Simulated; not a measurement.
Cubic X2O3: space group Pn-3m, simple cubic cell, positions in fractions of the edge: X (0.25 0.25 0.25), (0.75 0.75 0.25), (0.75 0.25 0.75), (0.25 0.75 0.75); O (0.5 0 0), (0 0.5 0), (0 0 0.5), (0.5 0.5 0), (0.5 0 0.5), (0 0.5 0.5).

Equilibrium properties in the cubic X2O3 (oxygen-deficient fluorite) structure, computed with PBE (plane waves, PAW datasets (generated soft set 1); cutoff 420 eV), no spin polarisation, no spin–orbit coupling, Fermi–Dirac smearing of 0.061 eV, k-spacing 0.06 Å⁻¹:

| crystal | a₀ (Å) | V₀ (Å³/atom) | B₀ (GPa) |
| --- | --- | --- | --- |
| P2O3 | 4.832 | 11.28 | 133 |
| S2O3 | 4.894 | 11.72 | 132 |
| Ca2O3 | 5.427 | 15.99 | 77 |
| V2O3 | 4.666 | 10.16 | 222 |
| Cr2O3 | 4.588 | 9.66 | 233 |
| Co2O3 | 4.493 | 9.07 | 228 |

Question: Give the same for Cl2O3, Ti2O3, Fe2O3.

Answer: 
```tsv
crystal	a₀ (Å)	V₀ (Å³/atom)	B₀ (GPa)
Cl2O3	5.133	13.52	82
Ti2O3	4.769	10.85	206
Fe2O3	4.496	9.09	241
```

Model structures, not the usual forms at ambient conditions (metastable or hypothetical): P2O3, S2O3, Cl2O3, Ca2O3, Ti2O3, V2O3, Cr2O3, Fe2O3, Co2O3. Spin polarisation is left out, and a magnetic state may lie lower for Ca2O3, V2O3, Cr2O3, Fe2O3, Co2O3.
